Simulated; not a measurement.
C₄H₇N, SMILES `CC1=NC1C`, relaxed with RKS PBE0-D4/def2-TZVP from a PBE-D4/def2-SVP geometry. The force threshold is 0.005 eV/Å; the program also tests the step.

Charge 0, multiplicity 1.

Start:

```xyz
12

C     1.677    1.016   -0.434
C     0.779   -0.137   -0.218
N     0.791   -1.316    0.256
C    -0.541   -0.754   -0.299
C    -1.662   -0.455    0.670
H     1.700    1.290   -1.509
H     1.297    1.904    0.113
H     2.705    0.787   -0.089
H    -0.861   -1.199   -1.263
H    -2.395    0.255    0.230
H    -2.216   -1.381    0.936
H    -1.274   -0.010    1.608
```

```tsv
step	energy (eV)	largest force (eV/Å)	largest move (Å)
1	-5745.7447	1.243	0.000
2	-5745.8004	0.444	0.025
3	-5745.8061	0.071	0.011
4	-5745.8062	0.037	0.002
5	-5745.8063	0.005	0.005
6	-5745.8063	0.007	0.002
7	-5745.8063	0.007	0.006
8	-5745.8063	0.003	0.002
```

End:

```xyz
12

C     1.660    1.010   -0.430
C     0.768   -0.136   -0.219
N     0.777   -1.298    0.244
C    -0.538   -0.749   -0.300
C    -1.646   -0.451    0.667
H     1.699    1.262   -1.493
H     1.271    1.887    0.094
H     2.666    0.788   -0.071
H    -0.852   -1.186   -1.248
H    -2.359    0.260    0.241
H    -2.196   -1.361    0.922
H    -1.252   -0.025    1.592
```

It took 20 s on 4 threads of an Arm Neoverse V2 on a shared host, with 0.44 GiB of host memory at the peak.
